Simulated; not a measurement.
We consider 1T (CdI2-type) TaS₂ (undistorted form, which takes a superstructure on cooling), described by r²SCAN (PAW).

Settings: plane-wave cutoff 560 eV, 18×18×10 k mesh (along the axes of the cell as run), Fermi–Dirac smearing 0.05 eV, scalar-relativistic PAW data made under PBE.

Energies at three volumes about the minimum:

```tsv
V (Å³/atom)	E − E_lowest (meV/atom)
20.062	0.57
20.471	0.00
20.881	0.42
```

**Question.** Fit a parabola by hand: where is the minimum, and what is the bulk modulus?

**Answer.** Slopes: (0.00 − 0.57)/(20.471 − 20.062) = -1.394 and (0.42 − 0.00)/(20.881 − 20.471) = 1.024 meV/Å³. Curvature E″ = 2 × (1.024 − (-1.394))/(20.881 − 20.062) = 5.905 meV/Å⁶. From the middle of the first interval, the slope vanishes at V0 = 20.2665 − (-1.394)/5.905 = 20.503 Å³/atom. B = V0 E″ = 20.503 × 5.905 meV/Å³ × 0.1602 GPa per meV/Å³ = 19.4 GPa. The full Birch–Murnaghan fit to all volumes gives V0 = 20.478 Å³/atom and B0 = 19.3 GPa.

Shape and atoms are relaxed at each volume.

Note: for a layered or molecular solid the relaxed cell lies over 5 % above the published volume, where the minimum can be shallow; the cell comes from a level without a dispersion term, which matters for the spacing of layers, chains or molecules; the volume lies 8 % above that of the published cell; the bulk modulus comes from volumes at which shape and atoms were relaxed.
